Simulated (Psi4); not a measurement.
**OMP2/cc-pVTZ (density fitting for correlation) run of OF2 (oxygen difluoride)**

What is the vertical singlet–triplet gap of OF2 (oxygen difluoride) at OMP2/cc-pVTZ (density fitting for correlation)? 

Program for the calculation: Psi4 1.11.

2 further runs of the same task are left out: 2 set aside as unsound or not needed.

**1. The structure to begin with**

The species is OF2 (3 atoms), meant as a singlet with charge 0. SMILES: `FOF`. The shape is that of a PBE0-D4/def2-TZVP optimisation.

Bond lengths: F1–O2 1.381 Å, O2–F3 1.381 Å. Angles: F1–O2–F3 103.9°.

**2. The energy at OMP2/cc-pVTZ (density fitting for correlation)**

File input.json:

```json
{
 "schema_name": "qcschema_input",
 "schema_version": 1,
 "molecule": {
  "schema_name": "qcschema_molecule",
  "schema_version": 2,
  "symbols": ["F", "O", "F"],
  "geometry": [1.80145702, -0.64243129, 0.92269657, 0.00098266, 1.06563546, 0.11723861, -1.80243967, -0.42322306, -1.03993518],
  "molecular_charge": 0,
  "molecular_multiplicity": 1,
  "fix_symmetry": "c1",
  "fix_com": true,
  "fix_orientation": true
 },
 "driver": "energy",
 "model": {
  "method": "omp2",
  "basis": "cc-pVTZ"
 },
 "keywords": {
  "reference": "rhf",
  "puream": true,
  "e_convergence": 1e-09,
  "d_convergence": 1e-08,
  "scf_type": "pk",
  "num_frozen_docc": 3
 }
}
```

On the command line:

```console
$ psi4 --qcschema input.json -n 1 --memory 2200MB
```

stdout:

```text
Psi4 1.11 release

   => Loading Basis Set <=

    Name: CC-PVTZ
    Role: ORBITAL
    Keyword: BASIS

         ---------------------------------------------------------
                                   SCF
                              RHF Reference
                        1 Threads,   2098 MiB Core
         ---------------------------------------------------------

  ==> Geometry <==

    Molecular point group: c1
    Full point group: C1

    Geometry (in Bohr), charge = 0, multiplicity = 1:

       Center              X                  Y                   Z               Mass
    ------------   -----------------  -----------------  -----------------  -----------------
         F            1.801457020000    -0.642431290000     0.922696570000    18.998403162730
         O            0.000982660000     1.065635460000     0.117238610000    15.994914619570
         F           -1.802439670000    -0.423223060000    -1.039935180000    18.998403162730

  Running in c1 symmetry.

  Rotational constants: A =      2.05450  B =      0.37526  C =      0.31730 [cm^-1]
  Rotational constants: A =  61592.31532  B =  11249.89325  C =   9512.43772 [MHz]
  Nuclear repulsion =   74.899326465637358

  Charge       = 0
  Multiplicity = 1
  Electrons    = 26
  Nalpha       = 13
  Nbeta        = 13

  ==> Algorithm <==

  SCF Algorithm Type is PK.
  DIIS enabled.
  MOM disabled.
  Fractional occupation disabled.
  Guess Type is SAD.
  Energy threshold   = 1.00e-09
  Density threshold  = 1.00e-08
  Integral threshold = 1.00e-12

  ==> Primary Basis <==

  Basis Set: CC-PVTZ
    Blend: CC-PVTZ
    Number of shells: 30
    Number of basis functions: 90
    Number of Cartesian functions: 105
    Spherical Harmonics?: true
    Max angular momentum: 3

  ==> Integral Setup <==

  Using in-core PK algorithm.
   Calculation information:
      Number of atoms:                   3
      Number of AO shells:              30
      Number of primitives:             78
      Number of atomic orbitals:       105
      Number of basis functions:        90

      Integral cutoff                 1.00e-12
      Number of threads:                 1

  Performing in-core PK
  Using 16773120 doubles for integral storage.
  We computed 107657 shell quartets total.
  Whereas there are 108345 unique shell quartets.

  ==> DiskJK: Disk-Based J/K Matrices <==

    J tasked:                  Yes
    K tasked:                  Yes
    wK tasked:                  No
    Memory [MiB]:             1573
    Schwarz Cutoff:          1E-12

  Minimum eigenvalue in the overlap matrix is 7.8656116208E-03.
  Reciprocal condition number of the overlap matrix is 2.0838208867E-03.
    Using symmetric orthogonalization.

  ==> Pre-Iterations <==

  SCF Guess: Superposition of Atomic Densities via on-the-fly atomic UHF (no occupation information).

   -------------------------
    Irrep   Nso     Nmo
   -------------------------
     A         90      90
   -------------------------
    Total      90      90
   -------------------------

  ==> Iterations <==

                        Total Energy        Delta E     RMS |[F,P]|

   @RHF iter SAD:  -272.75724685321597   -2.72757e+02   0.00000e+00
   @RHF iter   1:  -273.48270589979029   -7.25459e-01   5.28456e-03 ADIIS/DIIS
   @RHF iter   2:  -273.53231637458452   -4.96105e-02   3.60480e-03 ADIIS/DIIS
   @RHF iter   3:  -273.56048558688366   -2.81692e-02   7.04993e-04 ADIIS/DIIS
   @RHF iter   4:  -273.56199784264783   -1.51226e-03   2.07733e-04 ADIIS/DIIS
   @RHF iter   5:  -273.56220465284508   -2.06810e-04   5.44010e-05 DIIS
   @RHF iter   6:  -273.56222699638784   -2.23435e-05   1.84128e-05 DIIS
   @RHF iter   7:  -273.56223026485071   -3.26846e-06   4.58100e-06 DIIS
   @RHF iter   8:  -273.56223043773076   -1.72880e-07   7.63700e-07 DIIS
   @RHF iter   9:  -273.56223044295518   -5.22442e-09   2.00483e-07 DIIS
   @RHF iter  10:  -273.56223044343886   -4.83681e-10   7.11432e-08 DIIS
   @RHF iter  11:  -273.56223044350980   -7.09406e-11   1.74610e-08 DIIS
   @RHF iter  12:  -273.56223044351327   -3.46745e-12   5.06348e-09 DIIS
  Energy and wave function converged.

  ==> Post-Iterations <==

    Orbital Energies [Eh]
    ---------------------

    Doubly Occupied:

       1A    -26.398041     2A    -26.398019     3A    -20.816046
       4A     -1.767281     5A     -1.640804     6A     -1.277513
       7A     -0.825764     8A     -0.808208     9A     -0.807610
      10A     -0.722363    11A     -0.678434    12A     -0.651341
      13A     -0.571271

    Virtual:

      14A      0.153110    15A      0.196465    16A      0.700094
      17A      0.708265    18A      0.732939    19A      0.872356
      20A      0.894450    21A      0.913991    22A      0.959707
      23A      0.964985    24A      1.055023    25A      1.078948
      26A      1.535368    27A      1.562957    28A      1.578670
      29A      1.601589    30A      1.727972    31A      2.127752
      32A      2.158705    33A      2.203414    34A      2.232953
      35A      2.282382    36A      2.347554    37A      2.432649
      38A      2.660358    39A      2.680194    40A      2.849629
      41A      2.939793    42A      3.016195    43A      3.974473
      44A      4.214698    45A      4.341141    46A      4.909919
      47A      4.916077    48A      4.961941    49A      4.962210
      50A      5.144102    51A      5.226145    52A      5.384391
      53A      5.474713    54A      5.571733    55A      5.577559
      56A      5.581786    57A      6.066515    58A      6.161338
      59A      6.654353    60A      6.677107    61A      6.750942
      62A      6.997531    63A      7.214194    64A      7.325280
      65A      7.337197    66A      7.337295    67A      7.337391
      68A      7.338444    69A      7.367340    70A      7.377646
      71A      7.419644    72A      7.643296    73A      7.727160
      74A      7.771755    75A      7.849669    76A      7.906133
      77A      8.374512    78A      8.482785    79A      8.796372
      80A      8.807245    81A      8.807867    82A      8.823556
      83A      9.136566    84A      9.163238    85A      9.163332
      86A      9.263730    87A      9.837283    88A     10.209579
      89A     11.075603    90A     11.140535

    Final Occupation by Irrep:
              A
    DOCC [    13 ]
    NA   [    13 ]
    NB   [    13 ]

  @RHF Final Energy:  -273.56223044351327

   => Energetics <=

    Nuclear Repulsion Energy =             74.8993264656373583
    One-Electron Energy =                -530.1977260420053426
    Two-Electron Energy =                 181.7361691328547124
    Total Energy =                       -273.5622304435132719

Computation Completed

Properties will be evaluated at   0.000000,   0.000000,   0.000000 [a0]

Properties computed using the SCF density matrix

 Multipole Moments:

 ------------------------------------------------------------------------------------
     Multipole            Electronic (a.u.)      Nuclear  (a.u.)        Total (a.u.)
 ------------------------------------------------------------------------------------

 L = 1.  Multiply by 2.5417464519 to convert [e a0] to [Debye]
 Dipole X            :          0.0011304           -0.0009826            0.0001478
 Dipole Y            :          1.2147222           -1.0658055            0.1489168
 Dipole Z            :          0.1336278           -0.1172386            0.0163891
 Magnitude           :                                                    0.1498160

 ------------------------------------------------------------------------------------

	total time  =          6 seconds =       0.10 minutes
  Constructing Basis Sets for DFOCC...

   => Loading Basis Set <=

    Name: (CC-PVTZ AUX)
    Role: JKFIT
    Keyword: DF_BASIS_SCF

   => Loading Basis Set <=

    Name: (CC-PVTZ AUX)
    Role: RIFIT
    Keyword: DF_BASIS_CC

  Module DFOCC Options:
  ----------------------------------------------------------------------------
  ACTIVE                        => (empty)
  BASIS_RELATIVISTIC            => (empty)
  BENCH                         => (empty)
  CC_DIIS_MAX_VECS              => (empty)
  CC_DIIS_MIN_VECS              => (empty)
  CC_LAMBDA                     => (empty)
  CC_MAXITER                    => (empty)
  CC_TYPE                       => (empty)
  CHOLESKY                      => FALSE           !
  CHOLESKY_TOLERANCE            => (empty)
  CI_TYPE                       => (empty)
  COMPUT_S2                     => (empty)
  CUBEPROP_BASIS_FUNCTIONS      => (empty)
  CUBEPROP_FILEPATH             => (empty)
  CUBEPROP_ISOCONTOUR_THRESHOLD => (empty)
  CUBEPROP_ORBITALS             => (empty)
  CUBEPROP_TASKS                => (empty)
  CUBIC_BASIS_TOLERANCE         => (empty)
  CUBIC_BLOCK_MAX_POINTS        => (empty)
  CUBIC_GRID_OVERAGE            => (empty)
  CUBIC_GRID_SPACING            => (empty)
  CUTOFF                        => (empty)
  DDX                           => (empty)
  DEBUG                         => (empty)
  DERTYPE                       => (empty)
  DF_BASIS_CC                   => (empty)
  DIE_IF_NOT_CONVERGED          => (empty)
  DKH_ORDER                     => (empty)
  DOCC                          => (empty)
  DO_DIIS                       => (empty)
  DO_LEVEL_SHIFT                => (empty)
  DO_SCS                        => FALSE           !
  DO_SOS                        => FALSE           !
  E3_SCALE                      => (empty)
  EKT_IP                        => (empty)
  EXTERNAL_POTENTIAL_SYMMETRY   => (empty)
  E_CONVERGENCE                 => 1e-09           !
  FREEZE_CORE                   => (empty)
  FREEZE_CORE_POLICY            => (empty)
  FROZEN_DOCC                   => (empty)
  FROZEN_UOCC                   => (empty)
  HESS_TYPE                     => (empty)
  INTEGRAL_CUTOFF               => (empty)
  INTEGRAL_PACKAGE              => (empty)
  LEVEL_SHIFT                   => (empty)
  LINEQ_SOLVER                  => (empty)
  LITERAL_CFOUR                 => (empty)
  LS_THC_BASIS_TOLERANCE        => (empty)
  LS_THC_DF                     => (empty)
  LS_THC_PRUNING_SCHEME         => (empty)
  LS_THC_RADIAL_POINTS          => (empty)
  LS_THC_SPHERICAL_POINTS       => (empty)
  LS_THC_S_EPSILON              => (empty)
  LS_THC_WEIGHTS_TOLERANCE      => (empty)
  MAT_NUM_COLUMN_PRINT          => (empty)
  MAX_MOGRAD_CONVERGENCE        => (empty)
  MAX_RADIAL_MOMENT             => (empty)
  MBIS_D_CONVERGENCE            => (empty)
  MBIS_MAXITER                  => (empty)
  MBIS_PRUNING_SCHEME           => (empty)
  MBIS_RADIAL_POINTS            => (empty)
  MBIS_SPHERICAL_POINTS         => (empty)
  MOLDEN_WITH_VIRTUAL           => (empty)
  MOLDEN_WRITE                  => (empty)
  MO_DIIS_NUM_VECS              => (empty)
  MO_MAXITER                    => (empty)
  MO_STEP_MAX                   => (empty)
  MP2_AMP_TYPE                  => (empty)
  MP2_OS_SCALE                  => (empty)
  MP2_SOS_SCALE                 => (empty)
  MP2_SOS_SCALE2                => (empty)
  MP2_SS_SCALE                  => (empty)
  MP2_TYPE                      => (empty)
  MP_TYPE                       => (empty)
  NAT_ORBS                      => FALSE           !
  NUM_FROZEN_DOCC               => 3               !
  NUM_FROZEN_UOCC               => (empty)
  NUM_GPUS                      => (empty)
  OCC_ORBS_PRINT                => (empty)
  OEPROP                        => (empty)
  OO_SCALE                      => (empty)
  OPT_METHOD                    => (empty)
  ORBITAL_OPTIMIZER_PACKAGE     => (empty)
  ORB_OPT                       => TRUE            !
  ORB_RESP_SOLVER               => (empty)
  ORTH_TYPE                     => (empty)
  PARENT_SYMMETRY               => (empty)
  PCG_BETA_TYPE                 => (empty)
  PCG_CONVERGENCE               => (empty)
  PCG_MAXITER                   => (empty)
  PCM                           => (empty)
  PE                            => (empty)
  PPL_TYPE                      => (empty)
  PRINT                         => (empty)
  PRINT_NOONS                   => (empty)
  PROPERTIES                    => (empty)
  PROPERTIES_ORIGIN             => (empty)
  PUREAM                        => TRUE            !
  QCHF                          => (empty)
  QC_MODULE                     => (empty)
  RAS1                          => (empty)
  RAS2                          => (empty)
  RAS3                          => (empty)
  RAS4                          => (empty)
  READ_SCF_3INDEX               => (empty)
  REGULARIZATION                => (empty)
  REG_PARAM                     => (empty)
  RELATIVISTIC                  => (empty)
  REMP_A                        => (empty)
  RESTRICTED_DOCC               => (empty)
  RESTRICTED_UOCC               => (empty)
  RMS_MOGRAD_CONVERGENCE        => (empty)
  R_CONVERGENCE                 => (empty)
  SCF_TYPE                      => PK              !
  SCREENING                     => (empty)
  SCS_TYPE                      => (empty)
  SOCC                          => (empty)
  SOS_TYPE                      => (empty)
  TRIPLES_IABC_TYPE             => (empty)
  WFN                           => (empty)
  WFN_TYPE                      => DF-OMP2         !
  WRITER_FILE_LABEL             => (empty)
  ZORA_BASIS_TOLERANCE          => (empty)
  ZORA_NR_DEBUG                 => (empty)
  ZORA_PRUNING_SCHEME           => (empty)
  ZORA_RADIAL_POINTS            => (empty)
  ZORA_SPHERICAL_POINTS         => (empty)

	Warning: cc_lambda option is changed to TRUE
	For this residual convergence, default PCG convergence is:     1.00e-07
	For this energy convergence, default RMS orbital gradient is:     3.16e-07
	For this energy convergence, default MAX orbital gradient is:     2.00e-06

 ==============================================================================
 ==============================================================================
 ==============================================================================

                      DF-OMP2 (DF-OO-MP2)

 ==============================================================================
 ==============================================================================
 ==============================================================================

	MO Hessian type is changed to 'HF'
	MO spaces...

	 FC   OCC   VIR   FV
	----------------------
	  3   10    77    0
	Number of basis functions in the DF-HF basis: 237
	Number of basis functions in the DF-CC basis: 243

	Minimum required memory for amplitudes:     13.57 MB

	Computing DF-MP2 energy using SCF MOs (Canonical DF-MP2)...
	=======================================================================
	Nuclear Repulsion Energy (a.u.)    :    74.89932646563736
	DF-HF Energy (a.u.)                :  -273.56223044351327
	REF Energy (a.u.)                  :  -273.56223044351327
	DF-MP2 Correlation Energy (a.u.)   :    -0.75413669594885
	DF-MP2 Total Energy (a.u.)         :  -274.31636713946210
	=======================================================================

	Number of independent-pairs: 1031

 ==============================================================================
 ================ Performing DF-OMP2 iterations... ============================
 ==============================================================================
	            Minimizing DF-MP2-L Functional
	            ------------------------------
 Iter       E_total           DE           RMS MO Grad      MAX MO Grad      RMS T2
 ----    ---------------    ----------     -----------      -----------     ----------
	successfully fired up coupled DIIS...
   1     -274.3318143933     -1.54e-02       1.11e-03         1.39e-02        3.40e-05
   2     -274.3326922747     -8.78e-04       4.05e-04         6.18e-03        1.22e-05
   3     -274.3328730721     -1.81e-04       1.24e-04         2.23e-03        2.73e-06
   4     -274.3328890180     -1.59e-05       6.32e-05         1.53e-03        8.80e-08
   5     -274.3328937505     -4.73e-06       3.99e-05         8.56e-04        1.35e-07
   6     -274.3328967416     -2.99e-06       1.45e-05         4.06e-04        4.67e-08
   7     -274.3328969057     -1.64e-07       1.24e-05         3.58e-04        1.56e-08
   8     -274.3328971844     -2.79e-07       8.07e-06         2.46e-04        3.00e-08
   9     -274.3328973396     -1.55e-07       5.08e-06         1.31e-04        5.36e-09
  10     -274.3328973931     -5.34e-08       2.59e-06         6.03e-05        1.14e-08
  11     -274.3328974078     -1.47e-08       1.07e-06         1.66e-05        3.51e-09
  12     -274.3328974091     -1.30e-09       6.65e-07         1.31e-05        1.10e-09
  13     -274.3328974096     -5.08e-10       4.26e-07         9.70e-06        5.00e-10
  14     -274.3328974099     -2.94e-10       2.34e-07         5.89e-06        3.66e-10
  15     -274.3328974099     -9.02e-11       1.33e-07         3.17e-06        2.09e-10
  16     -274.3328974100     -2.90e-11       5.66e-08         1.10e-06        1.89e-10
  17     -274.3328974100     -3.52e-12       3.77e-08         6.44e-07        3.90e-11
  18     -274.3328974100     -1.71e-12       2.51e-08         3.77e-07        3.09e-11
  19     -274.3328974100     -1.19e-12       7.54e-09         1.40e-07        2.36e-11
  20     -274.3328974100      0.00e+00       4.50e-09         1.05e-07        1.73e-11

 ==============================================================================
 ======================== DF-OMP2 ITERATIONS ARE CONVERGED ====================
 ==============================================================================

	Computing MP2 energy using optimized MOs...
	=======================================================================
	Nuclear Repulsion Energy (a.u.)    :    74.89932646563736
	DF-HF Energy (a.u.)                :  -273.56223044351327
	REF Energy (a.u.)                  :  -273.54090742050266
	DF-MP2 Correlation Energy (a.u.)   :    -0.77066696647364
	DF-MP2 Total Energy (a.u.)         :  -274.33289740998691
	=======================================================================

	=======================================================================
	================ DF-OMP2 FINAL RESULTS ================================
	=======================================================================
	Nuclear Repulsion Energy (a.u.)    :    74.89932646563736
	DF-HF Energy (a.u.)                :  -273.56223044351327
	REF Energy (a.u.)                  :  -273.54090742050266
	DF-OMP2 Correlation Energy (a.u.)  :    -0.77066696646773
	Edfomp2 - Eref (a.u.)              :    -0.79198998947834
	DF-OMP2 Total Energy (a.u.)        :  -274.33289740998100
	=======================================================================

	total time  =        105 seconds =       1.75 minutes

    Psi4 run time: 0:01:50.80
```

The result, in JSON:

```text
{
 "driver": "energy",
 "model": {
  "method": "omp2",
  "basis": "cc-pVTZ"
 },
 "success": true,
 "return_result": -274.332897409981,
 "properties": {
  "calcinfo_nbasis": 90,
  "calcinfo_nmo": 90,
  "calcinfo_nalpha": 13,
  "calcinfo_nbeta": 13,
  "calcinfo_natom": 3,
  "nuclear_repulsion_energy": 74.89932646563736,
  "return_energy": -274.332897409981,
  "scf_one_electron_energy": -530.1977260420053,
  "scf_two_electron_energy": 181.7361691328547,
  "scf_dipole_moment": [0.00014780972502440037, 0.14891677048090957, 0.016389144844029785],
  "scf_total_energy": -273.5622304435133,
  "scf_iterations": 12,
  "mp2_singles_energy": 0.0,
  "mp2_doubles_energy": -0.7541366959488471,
  "mp2_correlation_energy": -0.75413669594883,
  "mp2_total_energy": -274.3163671394621
 }
}
```

Wall time 1.9 min (1 thread of Intel Xeon at 2.50GHz (Skylake/Cascade Lake), shared host); peak memory 0.34 GiB.

(Part 1 of 2 ends here.)
